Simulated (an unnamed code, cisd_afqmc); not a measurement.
Species: C2H4O2, charge 0, singlet. C2H4O2 (SMILES COC=O).
B3LYP-D3(BJ)/def2-TZVP minimum from the unnamed code:
```
O
C 1 1.3374
O 2 1.1990 1 125.87
H 2 1.0980 3 125.01 1 -180.00
C 1 1.4400 2 115.72 4 180.00
H 5 1.0858 1 105.58 2 -180.00
H 5 1.0891 6 110.74 1 119.38
H 5 1.0891 6 110.74 7 121.24
```

Atomisation energy term by term, kcal/mol (programs: unnamed code, cisd_afqmc). Radicals and triplets start from unrestricted determinants; spin-orbit coupling is neglected. Correlated methods leave the cores frozen. Rows without X2C or -DK are non-relativistic. The Monte Carlo rows (phaseless AFQMC, CISD trial, step 0.005/hartree) carry one-sigma bars that omit the constraint's bias. Outlying blocks are dropped, and bars are widened where a walk drifts. Over all cases where full CI ran beside it in this data, AFQMC minus full CI had a median of +0.1 mEh and passed +0.4 mEh in a tenth of the cases. CBS(X,Y): correlation extrapolated as X^-3, Hartree-Fock from the larger set. A bracket is a step between two methods taken in the basis named. '+ core + X2C': CCSD(T) terms for core correlation (cc-pwCVTZ) and scalar relativity (cc-pVTZ-DK). Where a partner has so few electrons that a lower coupled-cluster level is exact, that level stands in.

```json
[
 {"term": "Hartree-Fock", "basis": "cc-pVQZ", "kcal/mol": "547.68"},
 {"term": "CCSD correlation", "basis": "CBS(cc-pVTZ,cc-pVQZ)", "kcal/mol": "220.20"},
 {"term": "(T)", "basis": "CBS(cc-pVTZ,cc-pVQZ)", "kcal/mol": "16.64"},
 {"term": "CCSDT(Q) - CCSD(T)", "basis": "cc-pVDZ", "kcal/mol": "0.96"},
 {"term": "core correlation", "basis": "cc-pwCVTZ", "kcal/mol": "2.75"},
 {"term": "scalar relativity", "basis": "X2C, cc-pVTZ-DK", "kcal/mol": "-0.79"},
 {"term": "minus zero-point energy", "basis": "B3LYP-D3(BJ)/def2-TZVP, harmonic", "kcal/mol": "-38.80"},
 {"term": "sum: D0", "basis": "", "kcal/mol": "748.6"}
]
```

The step beyond CCSD(T) by other levels: AFQMC/CISD in cc-pVTZ 0.17 ± 0.34 kcal/mol.
